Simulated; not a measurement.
Program: an electronic-structure code.

Input file:

```yaml
crystal:
  periodic: [false, false, false]
  atoms:
    - { symbol: Si, position_ang: [0.312544, 0.035611, -0.13352] }
    - { symbol: F, position_ang: [0.15796, -0.113992, 1.496126] }
    - { symbol: H, position_ang: [1.779682, 0.011449, -0.39568] }
    - { symbol: H, position_ang: [-0.25523, 1.329755, -0.57867] }
    - { symbol: H, position_ang: [-0.313097, -1.134364, -0.798842] }
    - { symbol: O, position_ang: [-2.488147, 0.043781, 0.837683] }
    - { symbol: H, position_ang: [-2.729596, -0.892137, 0.798264] }
    - { symbol: H, position_ang: [-1.915115, 0.090198, 1.617939] }
basis:
  gaussian: { orbitals: def2-SVP }
hamiltonian:
  xc: b3lyp
  dispersion: d4
neb:
  order_check: false
  images: 0
  f_tol: 0.05
  max_iterations: 8
  final_atoms:
    - { symbol: Si, position_ang: [-0.29498324, -0.12025179, -0.45997128] }
    - { symbol: F, position_ang: [-0.5424585, 0.85250956, 2.50020112] }
    - { symbol: H, position_ang: [0.91385156, -0.77963026, 0.10296372] }
    - { symbol: H, position_ang: [-0.1199231, 1.3464089, -0.5489481] }
    - { symbol: H, position_ang: [-0.57717279, -0.6989818, -1.80575405] }
    - { symbol: O, position_ang: [-1.6499881, -0.36850475, 0.53308138] }
    - { symbol: H, position_ang: [-2.01608488, -1.26135429, 0.56802582] }
    - { symbol: H, position_ang: [-1.16423994, 0.40010543, 1.95370139] }
  initial_path:
    images:
      - { positions_ang: [[0.312544, 0.035611, -0.13352], [0.15796, -0.113992, 1.496126], [1.779682, 0.011449, -0.39568], [-0.25523, 1.329755, -0.57867], [-0.313097, -1.134364, -0.798842], [-2.488147, 0.043781, 0.837683], [-2.729596, -0.892137, 0.798264], [-1.915115, 0.090198, 1.617939]] }
      - { positions_ang: [[0.25089155, 0.02867823, -0.10510639], [0.12193908, -0.08737782, 1.58655746], [1.70125579, 0.01016693, -0.40832627], [-0.34099185, 1.30048681, -0.56256579], [-0.38435716, -1.1473382, -0.73420911], [-2.36712011, 0.03402408, 0.79160179], [-2.66695685, -0.84239405, 0.64553119], [-1.76565945, 0.07405502, 1.62981712]] }
      - { positions_ang: [[0.1892391, 0.02174545, -0.07669278], [0.08591816, -0.06076365, 1.67698892], [1.62282958, 0.00888486, -0.42097253], [-0.42675371, 1.27121862, -0.54646158], [-0.45561732, -1.1603124, -0.66957623], [-2.24609322, 0.02426716, 0.74552059], [-2.6043177, -0.7926511, 0.49279837], [-1.6162039, 0.05791205, 1.64169524]] }
      - { positions_ang: [[0.12758665, 0.01481268, -0.04827917], [0.04989724, -0.03414947, 1.76742038], [1.54440337, 0.00760279, -0.4336188], [-0.51251556, 1.24195044, -0.53035736], [-0.52687747, -1.17328659, -0.60494334], [-2.12506633, 0.01451024, 0.69943938], [-2.54167854, -0.74290815, 0.34006556], [-1.46674835, 0.04176907, 1.65357335]] }
      - { positions_ang: [[0.0659342, 0.00787991, -0.01986557], [0.01387632, -0.00753529, 1.85785184], [1.46597716, 0.00632072, -0.44626507], [-0.59827742, 1.21268225, -0.51425315], [-0.59813763, -1.18626079, -0.54031045], [-2.00403944, 0.00475332, 0.65335817], [-2.47903939, -0.6931652, 0.18733274], [-1.3172928, 0.02562609, 1.66545147]] }
      - { positions_ang: [[0.00428175, 0.00094713, 0.00854804], [-0.0221446, 0.01907888, 1.94828331], [1.38755095, 0.00503865, -0.45891133], [-0.68403927, 1.18341406, -0.49814894], [-0.66939779, -1.19923499, -0.47567756], [-1.88301255, -0.0050036, 0.60727697], [-2.41640024, -0.64342225, 0.03459993], [-1.16783725, 0.00948312, 1.67732959]] }
      - { positions_ang: [[-0.05557125, -0.02329265, -0.08515582], [-0.12620738, 0.18576502, 2.05866687], [1.29281107, -0.15189513, -0.34653632], [-0.57121603, 1.21601303, -0.50830877], [-0.65095279, -1.09918435, -0.74169286], [-1.83640766, -0.07770383, 0.59243785], [-2.33633717, -0.76700866, 0.14128511], [-1.16711779, 0.08760758, 1.73260395]] }
      - { positions_ang: [[-0.11542425, -0.04753244, -0.17885969], [-0.23027016, 0.35245115, 2.16905043], [1.19807119, -0.30882891, -0.23416131], [-0.4583928, 1.248612, -0.5184686], [-0.63250779, -0.99913372, -1.00770816], [-1.78980277, -0.15040406, 0.57759873], [-2.2562741, -0.89059507, 0.24797029], [-1.16639833, 0.16573204, 1.78787831]] }
      - { positions_ang: [[-0.17527725, -0.07177222, -0.27256355], [-0.33433294, 0.51913729, 2.279434], [1.10333131, -0.4657627, -0.1217863], [-0.34556957, 1.28121097, -0.52862844], [-0.61406279, -0.89908308, -1.27372346], [-1.74319788, -0.22310429, 0.56275962], [-2.17621103, -1.01418147, 0.35465546], [-1.16567887, 0.2438565, 1.84315267]] }
      - { positions_ang: [[-0.23513025, -0.096012, -0.36626742], [-0.43839572, 0.68582343, 2.38981756], [1.00859143, -0.62269648, -0.00941129], [-0.23274633, 1.31380993, -0.53878827], [-0.59561779, -0.79903244, -1.53973875], [-1.69659299, -0.29580452, 0.5479205], [-2.09614795, -1.13776788, 0.46134064], [-1.1649594, 0.32198097, 1.89842703]] }
      - { positions_ang: [[-0.29498324, -0.12025179, -0.45997128], [-0.5424585, 0.85250956, 2.50020112], [0.91385156, -0.77963026, 0.10296372], [-0.1199231, 1.3464089, -0.5489481], [-0.57717279, -0.6989818, -1.80575405], [-1.6499881, -0.36850475, 0.53308138], [-2.01608488, -1.26135429, 0.56802582], [-1.16423994, 0.40010543, 1.95370139]] }
```

Run as:

```bash
$ dft run input.yaml --threads 1 --pin off --max-ram 2048MiB --backend cpu --events-out ev --progress --plain --runs-dir out
```

Q: What happens when this is run?

A: The program refused the input.

```
Error: 2 input errors — fix all and re-run
  1. invalid value for `neb.images`: must be ≥ 1; got 0
  2. invalid value for `neb.initial_path`: its number of entries is 11 where neb.images is 0 — a listed band holds both endpoints and every movable image in path order, neb.images + 2 = 2 entries, and is never re-spaced: set neb.images to 9, or list 2 entries
```

Run time: the B3LYP-D4/def2-SVP path search behind this (8 atoms in its input) lasted 0.03 s of wall time on one thread of Arm Neoverse V2. The host was shared with other jobs. The program was a development build.
